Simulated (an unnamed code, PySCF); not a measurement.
Species: formaldehyde, CH$_{2}$O (charge 0, singlet). SMILES: O=C
Geometry: optimised at B3LYP-D3(BJ)/def2-TZVP (unnamed code).

Wanted: enthalpy of formation at 298 K, in kcal/mol. Set-up: non-relativistic; spin-orbit terms left out; 6-31G* and kin with 6d, 5d where marked; no dispersion term unless named; UHF or UKS for open shells. First-principles rows: single points at B3LYP-D3(BJ) geometries (unnamed code), with unscaled harmonic terms from B3LYP/6-31G* at its own minima, enthalpies of formation by atomisation with measured atoms.

| species | coefficient | E at B3LYP/6-31G* (unnamed code), Eh | E at M06-2X/def2-TZVPD (PySCF), Eh | H(298 K) - E, kcal/mol |
|---|---|---|---|---|
| C=O (CH2O) | +1 | -114.50034 | -114.49985 | 19.22 |
| C atom | -1 | -37.84628 | -37.84258 | - |
| H atom | -2 | -0.50027 | -0.49815 | - |
| O atom | -1 | -75.06062 | -75.06660 | - |

The atoms take no thermal term, since their enthalpies of formation at 0 K are used: the result is the sum of coefficient times E, plus the molecule's thermal term, plus number times (enthalpy of formation minus H(298) - H(0)) over the atoms. Measured values of the atoms (G2/97 table in ASE), kcal/mol:

```
atom  number  enthalpy of formation of the gas at 0 K  H(298) - H(0) of the element's standard state
----  ------  ---------------------------------------  ---------------------------------------------
C          1                                   169.98                                           0.25
H          2                                    51.63                                           1.01
O          1                                    58.99                                           1.04
```

Measured values: Active Thermochemical Tables 1.112 (ions: stationary electron), as tabulated in the package chemicals; they hold spin-orbit and core effects, anharmonicity.  Value to compare with, the measured value: -26.1 kcal/mol. 1 Eh = 627.5095 kcal/mol.

**Question.** Work the quantity out at each level, and compare with the measured value.

**Answer.** 
- B3LYP/6-31G*: the sum of coefficient times E is -0.59290 Eh, or -372.05 kcal/mol; the thermal terms add 19.22; the atoms' measured terms add 328.92. Result: -23.9 kcal/mol. Its error against the measured value is 2.2 kcal/mol.
- M06-2X/def2-TZVPD: the sum of coefficient times E is -0.59437 Eh, or -372.97 kcal/mol; the thermal terms add 19.22; the atoms' measured terms add 328.92. Result: -24.8 kcal/mol. Its error against the measured value is 1.3 kcal/mol.
